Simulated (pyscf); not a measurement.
H₂O (SMILES O) + HO–PH• (SMILES O[PH]) → HO–PH–OH (SMILES OPO) + H• (SMILES [H]), a substitution at O (doublet surface; H–O broken, O–P formed). Structures and frequencies: ωB97X-D3(BJ)/def2-SVP in PySCF. Correlated levels are frozen-core, on RHF or UHF. ΔMP2 is the change of the MP2 total energy from the triple- to the quadruple-zeta basis. Energies in eV from the separated reactants.

Small-basis levels: PySCF, no dispersion term, spherical d functions. AM1 to PM7: differences of heats of formation from MOPAC. GFN2-xTB: tblite. Open shells are spin-unrestricted. 

```json
[
 {"level": "HF/STO-3G", "barrier": "2.61", "reaction energy": "+1.59"},
 {"level": "HF/3-21G", "barrier": "2.18", "reaction energy": "+1.15"},
 {"level": "HF/6-31G*", "barrier": "2.66", "reaction energy": "+0.89"},
 {"level": "PBE/6-31G*", "barrier": "1.32", "reaction energy": "+0.85"},
 {"level": "B3LYP/STO-3G", "barrier": "1.32", "reaction energy": "+1.62"},
 {"level": "B3LYP/LANL2DZ", "barrier": "1.79", "reaction energy": "+1.96"},
 {"level": "M06-2X/6-31G*", "barrier": "1.75", "reaction energy": "+0.83"},
 {"level": "B3LYP/6-311+G**", "barrier": "1.84", "reaction energy": "+1.43"},
 {"level": "PBE/def2-SVP", "barrier": "1.35", "reaction energy": "+0.95"},
 {"level": "GFN2-xTB", "barrier": "1.02", "reaction energy": "-0.22"},
 {"level": "PM3", "barrier": "0.57", "reaction energy": "+0.74"},
 {"level": "PM7", "barrier": "-0.01", "reaction energy": "+0.76"},
 {"level": "CCSD(T)/def2-TZVPP + ΔMP2(QZVPP)", "barrier": "1.98", "reaction energy": "+1.04"}
]
```

Against the last row the barrier runs from -1.99 (PM7) to +0.67 eV (HF/6-31G*). At B3LYP/STO-3G, B3LYP/LANL2DZ, PM3, PM7 this geometry lies under one side, so the entry may be no barrier of that level: it is a single point on another level's saddle. CCSD(T)/def2-TZVPP + ΔMP2(QZVPP) has limits of its own. On the reactant side the descent ends in a complex, 0.32 eV under the separated species and 2.22 eV under the saddle at ωB97X-D3(BJ)/def2-TZVP. This is the saddle that the search found; another between the same sides may lie lower. The angle at the attacked O is 150°. The CCSD(T) − MP2 part came from the unnamed code, without density fitting, on the same reference.
